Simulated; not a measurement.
Input file:

```yaml
crystal:
  periodic: [false, false, false]
  atoms:
    - {symbol: Si, position_ang: [0.000000, 0.000000, 0.000000]}
    - {symbol: P, position_ang: [0.000000, 0.000000, 2.399000]}
basis:
  gaussian: {orbitals: aug-cc-pVDZ}
total_charge: 1
magnetization: {spin_polarized: true, initial_magnetization: 0}
correlation: {method: bccd, electrons: outside_noble_gas}
```

```sh
$ dft run in.yaml --threads 1 --pin off --events-out ev --progress --plain --max-ram 2393MiB
```

Output:

```
560 factors; integrals over basis functions are off by at most 8.1e-4 eV
mean field evaluation 1: about -17116.7237 eV, gradient 1.9e1 eV
mean field evaluation 2: about -17116.7239 eV, gradient 1.9e1 eV
mean field evaluation 4: about -17120.4785 eV, gradient 1.6e0 eV
mean field evaluation 8: about -17120.5360 eV, gradient 1.1e-3 eV
mean field evaluation 16: about -17120.5360 eV, gradient 4.6e-5 eV
mean field evaluation 32: about -17123.9919 eV, gradient 3.2e0 eV
mean field evaluation 64: about -17124.4214 eV, gradient 9.9e-3 eV
mean field evaluation 96: about -17116.7237 eV, gradient 1.9e1 eV
mean field evaluation 128: about -17123.2033 eV, gradient 5.5e-2 eV
mean field evaluation 160: about -17122.7761 eV, gradient 7.0e0 eV
...
cycle   6  -4.67565654 eV  change    1.6e-4 eV  update   5.2e-4
cycle   7  -4.67549565 eV  change    1.6e-4 eV  update   2.8e-4
cycle   8  -4.67543497 eV  change    6.1e-5 eV  update   1.7e-4
cycle   9  -4.67542941 eV  change    5.6e-6 eV  update   9.9e-5
cycle  10  -4.67543528 eV  change   -5.9e-6 eV  update   5.9e-5
cycle  11  -4.67544213 eV  change   -6.8e-6 eV  update   4.2e-5
cycle  12  -4.67543267 eV  change    9.5e-6 eV  update   3.2e-5
cycle  13  -4.67542612 eV  change    6.6e-6 eV  update   2.5e-5
cycle  14  -4.67541933 eV  change    6.8e-6 eV  update   1.7e-5
cycle  15  -4.67541950 eV  change   -1.7e-7 eV  update   8.8e-6
WARN: the results are in doubt because among natural orbitals full CI differs from the method by +0.672 eV
Total energy: -17129.09678313 eV, -629.4826962612 hartree
In doubt: among natural orbitals full CI differs from the method by +0.672 eV
```

Ran on 1 thread of AMD EPYC 9R45, shared host: 16 s wall, 0.17 GiB peak host memory.
